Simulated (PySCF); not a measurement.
Molecule: SMILES c1ccc(C)o1, C5H6O.

Atom-mapped SMILES (the numbers label the heavy atoms): `[CH3:1][c:2]1[cH:3][cH:4][cH:5][o:6]1`; H(Xn) means a hydrogen on atom n.

Geometry PBE0-D3(BJ)/def2-SVP throughout; GIAO in PySCF 2.14.0 with density-fitted response routines, gas phase, one conformer, non-relativistic; equivalent atoms averaged; functional PBE0.

Problem. How do the absolute shieldings σ depend on the basis set? (a selection of nuclei; ppm; last column core-seconds on shared hosts with different chips, so compare them loosely)

Solution. 
```tsv
basis set	functions	C2	C5	C3	C1	O6	H(C5)	H(C4)	H(C3)	H(C1)	core-s
STO-3G	36	113.2	115.5	134.7	216.1	157.6	26.02	26.93	27.06	30.73	4.3
6-31G	66	53.2	63.0	93.7	184.1	46.5	25.27	26.34	26.55	30.30	7.9
pcSseg-0	66	31.0	39.1	74.8	175.6	15.8	25.62	26.61	26.87	30.39	4.2
6-31G*	96	52.8	61.9	91.0	179.6	60.6	24.90	25.95	26.14	29.85	12
def2-SVP	114	46.6	57.7	88.0	180.1	52.0	24.43	25.20	25.42	29.27	14
cc-pVDZ	114	48.3	59.7	89.9	182.0	51.4	24.13	25.09	25.31	29.15	8.3
pcSseg-1	132	29.5	39.6	72.3	169.2	23.3	23.99	24.89	25.14	28.96	10
aug-cc-pVDZ	192	46.1	58.0	90.3	180.3	50.6	23.88	24.94	25.23	29.04	17
6-311+G(2d,p)	198	31.8	43.7	76.6	172.2	27.7	24.11	25.09	25.38	29.25	31
def2-TZVP	222	30.4	42.6	75.5	171.8	25.1	24.09	25.03	25.32	29.22	38
cc-pVTZ	264	32.7	44.3	76.8	172.7	28.4	23.94	24.89	25.17	29.02	26
IGLO-III	270	24.0	36.2	70.1	168.8	20.1	23.96	24.98	25.25	29.07	27
pcSseg-2	300	23.0	35.3	69.2	168.7	18.8	23.82	24.77	25.05	28.94	29
```

Problem. Which nucleus among those listed moves most, in ppm?

Solution. O6 (aromatic ring oxygen): from 15.8 ppm with pcSseg-0 to 157.6 ppm with STO-3G. The smallest spread is 1.79 ppm, at H(C1). Proton shifts span only some 12 ppm, so a few tenths of a ppm matter as much there as several ppm in carbon.

Problem. Taking the largest basis, pcSseg-2 (300 functions), as the yardstick, rank the others by their worst heavy-atom deviation.

Solution. IGLO-III 1.3 ppm (270 functions), pcSseg-1 6.4 ppm (132 functions), def2-TZVP 7.4 ppm (222 functions), pcSseg-0 8.0 ppm (66 functions), 6-311+G(2d,p) 9.0 ppm (198 functions), cc-pVTZ 9.7 ppm (264 functions), 6-31G 30.2 ppm (66 functions), aug-cc-pVDZ 31.9 ppm (192 functions), cc-pVDZ 32.7 ppm (114 functions), def2-SVP 33.2 ppm (114 functions), 6-31G* 41.8 ppm (96 functions), STO-3G 138.9 ppm (36 functions).

A small basis that lands close on one nucleus may do so by chance; judge by the trend and by all nuclei.

Hardware for the timed runs behind this: one thread of Arm Neoverse V1 (where recorded). Some machines were shared with other jobs.
